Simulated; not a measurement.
Job for the program: R-CCSD(T)/aug-cc-pV(D+d)Z on Si2H6 (SMILES [SiH3][SiH3]). Files ending in .json are basis or fitting sets from the Basis Set Exchange.

Input:
```yaml
crystal:
  periodic: [false, false, false]
  atoms:
    - {symbol: Si, position_ang: [0.42964018, -1.20150880, 3.66149632]}
    - {symbol: Si, position_ang: [-0.22154793, 0.95447613, 4.31781955]}
    - {symbol: H, position_ang: [1.67943635, -1.14122955, 2.87008223]}
    - {symbol: H, position_ang: [-0.63813334, -1.83724843, 2.85678018]}
    - {symbol: H, position_ang: [0.66682990, -2.01466324, 4.87934223]}
    - {symbol: H, position_ang: [-1.47191148, 0.91233028, 5.11282893]}
    - {symbol: H, position_ang: [-0.47800172, 1.81949685, 3.13303200]}
    - {symbol: H, position_ang: [0.83961366, 1.60802353, 5.12039142]}
basis:
  gaussian:
    orbitals: aug-cc-pV_D+d_Z.json
magnetization: {spin_polarized: false}
correlation: {method: ccsd_t, electrons: outside_noble_gas}
scf: {lower_state_search: off}
```

Program output:

```
WARN dft: RAYON_NUM_THREADS=1 ignored (pool sized by the plan → 1); use --threads N
Functional definition: HF
these checks for a lower state are left out or cut short: stability, starts, cluster_reference, orbital_swaps, neighbouring_geometries, increment
integrals: 0.22 GiB planned
1194 factors; integrals over basis functions are off by at most 7.5e-4 eV
mean field: 0.33 GiB planned
mean field evaluation 1: about -15818.1665 eV, gradient 1.3e1 eV
mean field evaluation 2: about -15818.2278 eV, gradient 1.3e1 eV
mean field evaluation 4: about -15819.4081 eV, gradient 5.5e-1 eV
mean field evaluation 8: about -15819.4100 eV, gradient 1.2e-4 eV
mean field -15819.40995963 eV, -581.3525932352 hartree, gradient 2.4e-6 eV, S^2 0.000000; 0 other end points of the search recorded, 0 dependent functions left out
10 core orbitals not correlated
reference -15819.40995963 eV, -581.3525932352 hartree; 7, 7 occupied and 101, 101 virtual orbitals, 1194 factors
second order -6.08465519 eV of doubles, -0.00000000 eV of singles
coupled cluster: 0.52 GiB planned
cycle   1  -7.15574737 eV  change    -1.1e0 eV  update   7.7e-2
cycle   2  -7.52964342 eV  change   -3.7e-1 eV  update   2.6e-2
cycle   3  -7.54213351 eV  change   -1.2e-2 eV  update   6.5e-3
cycle   4  -7.53883879 eV  change    3.3e-3 eV  update   2.3e-3
cycle   5  -7.53820533 eV  change    6.3e-4 eV  update   6.5e-4
cycle   6  -7.53814179 eV  change    6.4e-5 eV  update   1.7e-4
cycle   7  -7.53814022 eV  change    1.6e-6 eV  update   4.4e-5
cycle   8  -7.53815023 eV  change   -1.0e-5 eV  update   1.2e-5
perturbative correction -0.19205769 eV, -0.0070579898 hartree
Total energy: -15827.14016754 eV, -581.6366731362 hartree
Checks for a lower state left out: stability, starts, cluster_reference, orbital_swaps, neighbouring_geometries, increment
```

The calculation finished and met its thresholds.

Cost: roughly 9 core-seconds.
